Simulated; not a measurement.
Reaction (substitution at a C–N bond): `C=NCF` + `O=CO` → `O=COCF` + `C=N`

Gas-phase electronic energies from the program, PBE0-D4/def2-TZVP geometries. CBS: MP2 limit from def2 TZ/QZ plus the TZ coupled-cluster correction, frozen cores. This one scheme is used for every species. Functionals use def2-TZVPP. One conformer a species, not always the lowest.

`C=NCF`:

Cartesian coordinates in Å:
```
C -0.602 0.773 -0.861
N 0.420 0.642 -0.137
C 0.578 -0.501 0.676
F -0.454 -1.423 0.604
H -0.690 1.668 -1.475
H -1.408 0.037 -0.908
H 0.659 -0.181 1.719
H 1.498 -1.016 0.381
```

`O=CO`:

Z-matrix (Å, degrees):
```
C
O 1 1.194
O 1 1.335 2 125.1
H 1 1.099 2 125.1 3 -180.0
H 3 0.969 1 107.3 2 0.0
```

`O=COCF`:

```xyz
8

O    -0.547   -0.775    1.533
C     0.512   -0.703    0.994
O     0.754   -0.120   -0.198
C    -0.340    0.487   -0.830
F    -0.470    1.763   -0.378
H     1.454   -1.110    1.384
H    -1.261   -0.055   -0.610
H    -0.102    0.513   -1.893
```

`C=N`:

Cartesian coordinates in Å:
```
C -0.359 -0.056 -0.141
N 0.466 0.507 0.627
H -0.105 -0.831 -0.875
H -1.410 0.234 -0.090
H 1.409 0.147 0.478
```

Task: Is it downhill or uphill in electronic energy at CCSD(T)/CBS, and by how much? (Best estimate.)

Result: Computed: Uphill: ΔE = +0.33 eV.

Task: What do these levels give: ωB97X-V, r2SCAN, HF/def2-TZVPP, HF/def2-QZVPP, MP2/def2-QZVPP, HF/CBS(def2)? (Best estimate.)

Result: The calculation gave: ωB97X-V 0.33, r2SCAN 0.38, HF/def2-TZVPP 0.27, HF/def2-QZVPP 0.27, MP2/def2-QZVPP 0.36, HF/CBS(def2) 0.26 eV.

Largest T1 diagnostic among the species: 0.016.

In def2-TZVPP, CCSD(T) changes the Hartree–Fock value by +0.03 eV (the triples alone add +0.00 eV) and MP2 changes it by +0.08 eV.

Wall times of runs on species here (5 to 8 atoms): PBE0-D4/def2-TZVPP single point (4 runs), 0.8 to 2.2 s each; PBE0-D4/def2-TZVP vibrational analysis (3 runs), 11 to 68 s each. They ran on 2 threads of various AMD EPYC and Arm Neoverse processors (where recorded). Some hosts were shared, so the times are rough. The program was a development build.
